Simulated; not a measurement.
in.yaml

```yaml
crystal:
  periodic: [false, false, false]
  atoms:
    - {symbol: P, position_ang: [0.000000, 0.000000, 0.000000]}
    - {symbol: H, position_ang: [0.000000, 0.000000, 2.953000]}
basis:
  gaussian: {orbitals: aug-cc-pVDZ}
total_charge: -1
magnetization: {spin_polarized: false, initial_magnetization: 3}
correlation: {active_space: {window: {electrons: 5, orbitals: 6}}}
accuracy: high
scf: {lower_state_search: full}
output: {forces: true}
```

```sh
$ dft run in.yaml --threads 1 --pin off --events-out ev --progress --plain --max-ram 2393MiB
```

Roughly how long does this take on 1 thread of Arm Neoverse V2, shared host, and how much host memory?

2.4 s wall and 0.08 GiB.

```
613 factors; integrals over basis functions are off by at most 3.2e-9 eV
mean field evaluation 1: about -9281.1526 eV, gradient 1.7e1 eV
mean field evaluation 2: about -9281.1688 eV, gradient 1.7e1 eV
mean field evaluation 4: about -9284.3002 eV, gradient 2.7e0 eV
mean field evaluation 8: about -9284.4200 eV, gradient 8.9e-1 eV
mean field evaluation 16: about -9284.5720 eV, gradient 1.4e-1 eV
mean field evaluation 32: about -9284.1579 eV, gradient 1.1e-1 eV
mean field evaluation 64: about -9284.3731 eV, gradient 7.9e-2 eV
mean field evaluation 96: about -9284.3804 eV, gradient 1.0e0 eV
mean field evaluation 128: about -9284.3468 eV, gradient 4.5e-8 eV
mean field evaluation 160: about -9284.5728 eV, gradient 1.2e-8 eV
mean field evaluation 192: about -9284.3732 eV, gradient 8.8e-3 eV
mean field evaluation 224: about -9284.1647 eV, gradient 2.5e-4 eV
mean field evaluation 256: about -9284.3672 eV, gradient 4.0e-1 eV
mean field -9284.57281750 eV, -341.2017577338 hartree, gradient 3.0e-8 eV, S^2 3.750000; 16 other end points of the search recorded, 0 dependent functions left out
reference -9284.57281750 eV, -341.2017577338 hartree; 10, 7 occupied and 26, 29 virtual orbitals, 613 factors
state -9285.34173715 eV, -341.2300150095 hartree
the calculation of the forces begins
Total energy: -9285.34173715 eV, -341.2300150095 hartree
Atom 0 at     0.000000     0.000000     0.000000 Å, force    -0.000000     0.000000     0.083798 eV/Å
Atom 1 at     0.000000     0.000000     2.953000 Å, force     0.000000    -0.000000    -0.083798 eV/Å
Dipole moment:    -0.000000    -0.000000    -2.095603 e Å
```

Natural occupations: 1.9153 1.0020 1.0000 1.0000 0.0706 0.0121.

Forces (eV/Å):
```
P    0.000  0.000  0.084
H    0.000  0.000 -0.084
```
